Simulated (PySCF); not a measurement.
Predicted microwave data (CAM-B3LYP/def2-SVPD in PySCF (dipole) on a GFN2-xTB geometry, gas phase) for one isomer of C5H9N:

- Rotational constants: A = 4541, B = 2814, C = 2813 MHz
- Dipole components: |μa| = 4.14 D, |μb| = 0.00 D, |μc| = 0.00 D
- Inertial defect: -111.25 u·Å²
- κ: -1.00

Question: Which structure is it? (One computed conformer of each.)
A. `[CH:1]#[C:2][CH2:3][N:4]([CH3:5])[CH3:6]` with C2–C3–N4–C5 -64° (3-dimethylamino-1-propyne)
B. `[CH:1]#[C:2][C@H:3]([CH3:4])[NH:5][CH3:6]` with C2–C3–N5–C6 -64°
C. `[NH2:1][CH2:2][C@H:3]1[C@H:4]2[CH2:5][C@@H:6]12` with H–N1–C2–C3 60° and -57°, N1–C2–C3–C4 -142°
D. `CC(C)(C)C#N`
E. `[CH2:1]=[N:2][CH:3]1[CH2:4][CH2:5][CH2:6]1` with C1–N2–C3–C4 130°, N2–C3–C4–C5 128°, C3–C4–C5–C6 -12°, C4–C5–C6–C3 12°, N2–C3–C6–C5 -128°
F. `[CH3:1][N:2]([CH3:3])[C:4]1=[CH:5][CH2:6]1` with C1–N2–C4–C5 20°

Answer: D. It is CC(C)(C)C#N, a prolate symmetric top, point group C3v. The candidates at the same level (rigid rotor, commonest isotopes):

```
                 SMILES  A (MHz)  B (MHz)  C (MHz)  μa (D)  μb (D)  μc (D)  Δ (u·Å²)  point group                        rotor
NC[C@H]1[C@H]2C[C@@H]12     8256     2467     2379    1.55    0.51    1.16    -53.64           C1  near-prolate asymmetric top
              C#CCN(C)C     8185     2206     1861    0.69    0.10    0.67    -19.31           C1               asymmetric top
            CN(C)C1=CC1     6643     2845     2083    1.97    0.03    0.25    -11.07            –               asymmetric top
            CC(C)(C)C#N     4541     2814     2813    4.14    0.00    0.00   -111.25          C3v        prolate symmetric top
              C=NC1CCC1     9638     2402     2132    0.24    0.00    1.35    -25.79           Cs  near-prolate asymmetric top
          C#C[C@H](C)NC     4208     3234     1986    0.19    0.38    0.24    -21.91           C1               asymmetric top
```

`CN(C)C1=CC1` has A 46 % too high; `NC[C@H]1[C@H]2C[C@@H]12` has A 82 % too high; `C#CCN(C)C` has A 80 % too high; `C=NC1CCC1` has A 112 % too high; `C#C[C@H](C)NC` has C 29 % too low. In the right answer the symmetry axis of this C3v structure is a, so μb and μc vanish by symmetry. No structure here is proved a minimum.

Timing: 6 timed runs behind this (TDDFT CAM-B3LYP/def2-SVPD; inputs of 15 atoms) took 30 s to 2.5 min of wall time each (median 37 s), on one thread of Intel Xeon at 2.5 GHz (where recorded). Some hosts were shared, so the times are rough.
